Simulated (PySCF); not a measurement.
Problem. What does the GFN2-xTB structure of `CC[C@]12C[C@H]1C2` look like in three dimensions?

Solution. 
```xyz
16
C6H10 angstrom
C      2.127   -0.051   -0.048
C      0.873   -0.221    0.809
C     -0.362    0.008    0.013
C     -1.172    1.241   -0.251
C     -1.825   -0.008    0.256
C     -1.235   -0.921   -0.774
H      2.168    0.954   -0.460
H      2.119   -0.760   -0.872
H      3.022   -0.219    0.547
H      0.901    0.487    1.642
H      0.852   -1.233    1.226
H     -1.356    1.552   -1.274
H     -1.061    2.068    0.439
H     -2.457   -0.192    1.098
H     -1.179   -1.977   -0.538
H     -1.424   -0.720   -1.823
```

Orientation and origin are arbitrary. Atoms count from 1 in this order. The 7 C–C bonds span 1.483 Å (C3–C5, drawn single) to 1.529 Å (C1–C2, drawn single), a spread of 0.046 Å. Of the pairs four or more bonds apart, H12···H16 is among the closest relative to their van der Waals radii: 2.34 Å, 97 % of the sum of Bondi's values. The 3-membered ring C3–C5–C6 has internal angles of 59.3° to 60.3°. The 3-membered ring C3–C4–C5 has internal angles of 59.3° to 60.3°.

Bonds between heavy atoms (Å): C1–C2 1.529, C2–C3 1.488, C3–C4 1.498, C4–C5 1.498, C5–C6 1.498, C3–C5 1.483, C3–C6 1.498.

Computed geometry: GFN2-xTB, gas phase.

Point group: Cs (tolerance 0.08 Å). GFN2-xTB frequencies: not computed here. The numbers are those of one conformer (C1–C2–C3–C4 -91°).

Cost: the TDDFT CAM-B3LYP/def2-SVPD run behind this (16 atoms in its input) took 48 s of wall time on one thread (processor not recorded).
